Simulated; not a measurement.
Species: SiN$_{2}$H$_{4}$Cl, charge 0, multiplicity 2. SMILES: N[Si](N)Cl
Structure (B3LYP-D3(BJ)/def2-TZVP minimum search):
```
Si
N 1 1.7085
H 2 1.0070 1 121.16
H 2 1.0107 3 112.35 1 153.64
N 1 1.7172 2 105.89 3 -166.81
H 5 1.0083 1 119.99 2 -158.79
H 5 1.0091 6 111.98 1 147.65
Cl 1 2.1058 2 116.60 3 78.06
```
Charge 0, spin multiplicity 2.

Wanted: enthalpy of formation at 298 K, in kcal/mol. Set-up: spin-orbit terms left out; valence correlation only; no dispersion term unless named; open shells spin-unrestricted; non-relativistic. Basis-set limits of correlation are two-point, X^-3; Hartree-Fock from the larger set. Ab initio and DFT rows: single points at B3LYP-D3(BJ) geometries, with unscaled harmonic terms from B3LYP/6-31G* at its own minima, enthalpies of formation by atomisation with measured atoms.

```
species     coefficient  E at HF/3-21G, Eh  E at PBE0/def2-TZVPD, Eh  H(298 K) - E, kcal/mol
----------  -----------  --------------------------  ---------------------------------  ----------------------
N[Si](N)Cl           +1                  -855.38962                         -861.35338                   38.39
Cl atom              -1                  -457.27655                         -459.99797                       -
H atom               -4                    -0.49620                           -0.50104                       -
N atom               -2                   -54.10539                          -54.54388                       -
Si atom              -1                  -287.34443                         -289.24952                       -
```

The atoms take no thermal term, since their enthalpies of formation at 0 K are used: the result is the sum of coefficient times E, plus the molecule's thermal term, plus number times (enthalpy of formation minus H(298) - H(0)) over the atoms. Measured values of the atoms (G2/97 table in ASE), kcal/mol:

| atom | number | enthalpy of formation of the gas at 0 K | H(298) - H(0) of the element's standard state |
|---|---|---|---|
| Cl | 1 | 28.59 | 1.10 |
| H | 4 | 51.63 | 1.01 |
| N | 2 | 112.53 | 1.04 |
| Si | 1 | 106.60 | 0.76 |

Coupled cluster is a level with limits of its own, used here on species with T1 under 0.025 (0.045 for open shells) and stable references: CCSD(T)/CBS(aug-cc-pV(T+d)Z,aug-cc-pV(Q+d)Z). Value to compare with, CCSD(T)/CBS(aug-cc-pV(T+d)Z,aug-cc-pV(Q+d)Z): -44.3 kcal/mol. 1 Eh = 627.5095 kcal/mol.

### Question
Work the quantity out at each level, and compare with CCSD(T)/CBS(aug-cc-pV(T+d)Z,aug-cc-pV(Q+d)Z).

### Answer

- HF/3-21G: the sum of coefficient times E is -0.57306 Eh, or -359.60 kcal/mol; the thermal terms add 38.39; the atoms' measured terms add 558.79. Result: 237.6 kcal/mol. Its difference against CCSD(T)/CBS(aug-cc-pV(T+d)Z,aug-cc-pV(Q+d)Z) is 281.9 kcal/mol.
- PBE0/def2-TZVPD: the sum of coefficient times E is -1.01397 Eh, or -636.28 kcal/mol; the thermal terms add 38.39; the atoms' measured terms add 558.79. Result: -39.1 kcal/mol. Its difference against CCSD(T)/CBS(aug-cc-pV(T+d)Z,aug-cc-pV(Q+d)Z) is 5.2 kcal/mol.
